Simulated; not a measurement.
Input file:

```yaml
crystal:
  periodic: [false, false, false]
  atoms:
    - {symbol: B, position_ang: [-2.628835, 0.000000, 0.000000]}
    - {symbol: H, position_ang: [-3.225569, 1.033571, 0.000000]}
    - {symbol: H, position_ang: [-3.225569, -1.033571, 0.000000]}
    - {symbol: H, position_ang: [-1.435370, 0.000000, 0.000000]}
    - {symbol: Br, position_ang: [0.455165, 0.000000, 0.000000]}
basis:
  gaussian: {orbitals: STO-3G}
magnetization: {spin_polarized: false, initial_magnetization: 1}
correlation: {method: sc_nevpt2, electrons: valence, active_space: {window: {electrons: 1, orbitals: 2}, states: [{multiplicity: 2, weights: [0.5, 1, 1, 1]}]}}
accuracy: high
scf: {lower_state_search: light}
```

```sh
$ dft run in.yaml --threads 1 --pin off --events-out ev --progress --plain --max-ram 2393MiB
```

Log:

```
334 factors; integrals over basis functions are off by at most 5.4e-8 eV
mean field evaluation 1: about -69948.6351 eV, gradient 1.5e1 eV
mean field evaluation 2: about -69948.6735 eV, gradient 1.5e1 eV
mean field evaluation 4: about -69951.8148 eV, gradient 1.8e0 eV
mean field evaluation 8: about -69951.8570 eV, gradient 5.6e-4 eV
mean field evaluation 16: about -69951.1730 eV, gradient 3.4e-2 eV
mean field evaluation 32: about -69951.8552 eV, gradient 1.2e-1 eV
mean field evaluation 64: about -69951.1730 eV, gradient 3.4e-2 eV
mean field -69951.85704046 eV, -2570.6833311651 hartree, gradient 6.2e-9 eV, S^2 0.750000; 13 other end points of the search recorded, 0 dependent functions left out
reference -69951.85704046 eV, -2570.6833311651 hartree; 22, 21 occupied and 4, 5 virtual orbitals, 334 factors
Error: 4 states are sought, and the space of determinants holds 2 states of this symmetry and spin
```

The run gave no result to rely on (stopped by an error).

Ran on 1 thread of Arm Neoverse V2, shared host: 0.45 s wall, 0.19 GiB peak host memory.
